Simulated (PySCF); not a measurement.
# C2HF3 (trifluoroethylene): levels of theory compared

Wanted: a comparison of 6 runs (BLYP/def2-SVPD, M06-2X/def2-SVPD, PBE0/def2-SVPD, SVWN5/def2-SVPD, revPBE/def2-SVPD, CCSD(T)/def2-SVPD) of C2HF3 (trifluoroethylene). 

The results are computed with PySCF 2.14.0.

**1. Starting point**

C2HF3: 6 atoms, total charge 0, spin state singlet. SMILES: `FC=C(F)F`. The coordinates come from a PBE0-D4/def2-TZVP relaxation.

Bond lengths: F1–C2 1.332 Å, C2–C3 1.320 Å, C3–F4 1.308 Å, C3–F5 1.312 Å, C2–H6 1.080 Å. Angles: F1–C2–C3 120.8°, C2–C3–F4 125.2°, C2–C3–F5 122.9°, F4–C3–F5 111.9°, F1–C2–H6 116.4°, C3–C2–H6 122.8°.

**2. A single-point energy at BLYP/def2-SVPD (run 1)**

The input, calc.py:

```python
from pyscf import gto, dft

mol = gto.M(
    atom='''
F     -1.674297    -1.465672     2.479132
C     -0.667640     0.343174     1.046152
C      0.647609    -0.229224    -0.995130
F      1.091884    -2.521084    -1.805255
F      1.673352     1.487214    -2.462502
H     -0.991350     2.264648     1.650487
''',
    basis='def2-svpd',
    unit='bohr',
    max_memory=1860,
    verbose=3,
    spin=0,
)

myscf = dft.RKS(mol, xc='blyp')
myscf.conv_tol = 1e-10
myscf.grids.level = 5
myscf.kernel()
if not myscf.converged:
    myscf = myscf.newton().run(myscf.mo_coeff, myscf.mo_occ)

e_final = myscf.e_tot
print('E = %.10f Eh' % e_final)
```

On the command line:

```
OMP_NUM_THREADS=1 python calc.py
```

The program printed:

```text
converged SCF energy = -375.984599261567
E = -375.9845992616 Eh
```

Wall time 23 s (1 thread of Arm Neoverse V2, shared host); peak memory 0.63 GiB.

**3. A single-point energy at M06-2X/def2-SVPD (run 2)**

The input, calc.py:

```python
from pyscf import gto, dft

mol = gto.Mole()
mol.atom = '''
F     -0.886000    -0.775600     1.311900
C     -0.353300     0.181600     0.553600
C      0.342700    -0.121300    -0.526600
F      0.577800    -1.334100    -0.955300
F      0.885500     0.787000    -1.303100
H     -0.524600     1.198400     0.873400
'''
mol.max_memory = 1860
mol.charge = 0
mol.verbose = 3
mol.basis = 'def2-svpd'
mol.build()

mf = dft.RKS(mol, xc='m06-2x')
mf.grids.level = 5
mf.conv_tol = 1e-10
mf.kernel()
if not mf.converged:
    mf = mf.newton().run(mf.mo_coeff, mf.mo_occ)

etot = mf.e_tot
print('E(%s) = %.9f' % ('M06-2X', etot))
```

On the command line:

```
OMP_NUM_THREADS=1 python calc.py
```

The program printed:

```text
converged SCF energy = -375.892174843792
E(M06-2X) = -375.892174844
```

It took 53 s on 1 thread of Arm Neoverse V2, shared host; peak memory 0.67 GiB.

Runs 3 to 5 aren't shown in full; the table further down has their settings and results.

**4. A single-point energy at CCSD(T)/def2-SVPD (run 6)**

The input, calc.py:

```python
# FC=C(F)F
from pyscf import gto, cc

mol = gto.Mole()
mol.atom = '''
F       -0.886000      -0.775600       1.311900
C       -0.353300       0.181600       0.553600
C        0.342700      -0.121300      -0.526600
F        0.577800      -1.334100      -0.955300
F        0.885500       0.787000      -1.303100
H       -0.524600       1.198400       0.873400
'''
mol.charge = 0
mol.max_memory = 1860
mol.verbose = 4
mol.spin = 0
mol.basis = 'def2-svpd'
mol.build()

calc0 = mol.RHF()
calc0.conv_tol = 1e-10
calc0.kernel()
if not calc0.converged:
    calc0 = calc0.newton().run(calc0.mo_coeff, calc0.mo_occ)

mycc = cc.CCSD(calc0, frozen=5)
mycc.kernel()
e_t = mycc.ccsd_t()
energy = mycc.e_tot + e_t
print(f'total energy: {energy:.8f} hartree')
```

On the command line:

```
OMP_NUM_THREADS=1 python calc.py
```

The program printed:

```text
PySCF version 2.14.0

[... 64 lines left out ...]
converged SCF energy = -374.298793014539
[... 12 lines left out ...]
Init t2, MP2 energy = -375.138259227512  E_corr(MP2) -0.839466212973174
[... 13 lines left out ...]
CCSD converged
[... 2 lines left out ...]
total energy: -375.18194468 hartree
```

Run time: 3.3 min. Hardware: 1 thread of Arm Neoverse V2, shared host; peak memory 1.6 GiB.

**5. All runs side by side**

```tsv
run	level	integration grid	frozen core orbitals	energy (Eh)	dipole moment (D) of the reference	HOMO energy (eV)	LUMO energy (eV)	wall time
1	BLYP/def2-SVPD	5	–	-375.984599	1.19	-6.24	-0.61	23 s
2	M06-2X/def2-SVPD	5	–	-375.892175	1.36	-9.10	0.68	53 s
3	PBE0/def2-SVPD	5	–	-375.654961	1.28	-7.74	0.36	24 s
4	SVWN5/def2-SVPD	5	–	-373.456199	1.21	-6.54	-0.95	15 s
5	revPBE/def2-SVPD	5	–	-375.912958	1.14	-6.24	-0.55	23 s
6	CCSD(T)/def2-SVPD	–	5	-375.181945	1.50	-10.94	2.41	3.3 min
```

**6. Outcome**

| quantity | value |
| --- | --- |
| run 6: total energy | -375.18194 Eh |
| run 6: dipole moment (Hartree–Fock density) | 1.50 D |
| run 6: HOMO energy (Hartree–Fock orbitals) | -10.94 eV |
| run 6: LUMO energy (Hartree–Fock orbitals) | 2.41 eV |
| run 6: HOMO–LUMO gap (Hartree–Fock orbitals) | 13.35 eV |
| run 6: correlation energy (5 core orbitals frozen) | -883.2 mEh |
| run 6: (T) correction | -24.67 mEh |
| run 6: T1 diagnostic | 0.014 |

In words: Over runs 1, 2, 3, 4, 5 the dipole moment (its size) runs from 1.14 D (revPBE/def2-SVPD) to 1.36 D (M06-2X/def2-SVPD). Over runs 1, 2, 3, 4, 5 the HOMO–LUMO gap runs from 5.59 eV (SVWN5/def2-SVPD) to 9.78 eV (M06-2X/def2-SVPD). Totals of different functionals can't be ranked against each other. All runs together took 5.6 min, the longest 3.3 min.
